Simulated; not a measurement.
# HfO2 (P2₁/c, No. 14): smallest direct gap on the k points sampled by level of theory

No measured value is used here.

| level (code) | value (eV) | cell (Å³/atom) |
|---|---|---|
| LDA+SOC | 4.04 | 11.53 |
| PBE+SOC | 4.23 | 11.53 |
| PBEsol | 4.05 | 11.42 |
| RPBE | 4.32 | 11.53 |
| r²SCAN | … | 11.53 |
| B3LYP (VWN-RPA form) | 6.17 | 11.53 |
| dielectric-dependent PBEsol hybrid | 5.91 | 11.74 |
| r²SCAN0 | 6.98 | 11.53 |
| Hartree–Fock | 14.58 | 11.53 |

Question: Some entries are withheld; supply them.

Answer: 
- r²SCAN, value (eV): 4.67

At these levels the smallest gap is indirect and lower: LDA+SOC 3.96, PBE+SOC 4.15, PBEsol 3.97, RPBE 4.24, r²SCAN 4.59, B3LYP (VWN-RPA form) 6.08, dielectric-dependent PBEsol hybrid 5.85, r²SCAN0 6.89, Hartree–Fock 14.49 eV. Computed values are for a static lattice. Spin–orbit coupling is included only where a level's name says +SOC; with heavier elements it mostly lowers gaps and can invert bands.  The dielectric-dependent PBEsol hybrid took an exact-exchange fraction of 0.204 (1/ε∞ as computed). PBEsol, r²SCAN: the relaxation could not lower the start's symmetry, so the cell can be a saddle point above a distorted one. Values are at a fixed cell, not relaxed at this level and not confirmed as the measured one; PBEsol at the level's own relaxed cell; r²SCAN at the level's own relaxed cell. Cutoffs and k meshes differ between the levels. The program's density-functional and Hartree–Fock values are scalar-relativistic unless marked +SOC, with PAW data made under PBE.
